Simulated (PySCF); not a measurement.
A species of formula C5H10O has this rotational fingerprint, computed with CAM-B3LYP/def2-SVPD in PySCF (dipole) on a GFN2-xTB geometry, gas phase:

| Property | Result |
| --- | --- |
| Rotational constants | A = 6378, B = 2418, C = 2023 MHz |
| Dipole components | \|μa\| = 0.64 D, \|μb\| = 0.67 D, \|μc\| = 0.57 D |
| Inertial defect | -38.45 u·Å² |
| κ | -0.82 |

Question: Which candidate fits, each taken in the one conformer that was computed?
A. `[CH2:1]=[CH:2][O:3][CH:4]([CH3:5])[CH3:6]` with C1–C2–O3–C4 0°, C2–O3–C4–C5 -158°
B. `[CH2:1]=[CH:2][C:3]([CH3:4])([CH3:5])[OH:6]` with C1–C2–C3–C4 111°, C2–C3–O6–H -61°
C. `[CH2:1]1[CH2:2][CH2:3][O:4][CH2:5][CH2:6]1` with C6–C1–C2–C3 54°, C1–C2–C3–O4 -57°, C2–C3–O4–C5 60°, C3–O4–C5–C6 -60°
D. `[CH3:1][CH2:2][CH2:3][CH2:4][CH:5]=[O:6]` with C1–C2–C3–C4 180°, C2–C3–C4–C5 180°, C3–C4–C5–O6 0°

Answer: A. It is C=COC(C)C, an asymmetric top, point group C1. The candidates at the same level (rigid rotor, commonest isotopes):

| SMILES | A (MHz) | B (MHz) | C (MHz) | μa (D) | μb (D) | μc (D) | Δ (u·Å²) | point group | rotor |
| --- | --- | --- | --- | --- | --- | --- | --- | --- | --- |
| C=CC(C)(C)O | 4674 | 2774 | 2751 | 0.21 | 1.38 | 0.59 | -106.63 | – | – |
| C=COC(C)C | 6378 | 2418 | 2023 | 0.64 | 0.67 | 0.57 | -38.45 | C1 | asymmetric top |
| C1CCOCC1 | 4744 | 4515 | 2631 | 1.44 | 0.00 | 0.67 | -26.39 | Cs | asymmetric top |
| CCCCC=O | 10347 | 1489 | 1345 | 1.29 | 2.54 | 0.00 | -12.49 | Cs | near-prolate asymmetric top |

`C1CCOCC1` has B 87 % too high; `C=CC(C)(C)O` has C 36 % too high; `CCCCC=O` has A 62 % too high. No structure here is proved a minimum.

Timing: 4 timed runs behind this (TDDFT CAM-B3LYP/def2-SVPD; inputs of 16 atoms) needed 36 to 60 s of wall time each, on one thread of Arm Neoverse N1 (where recorded). Some hosts were shared with other jobs.
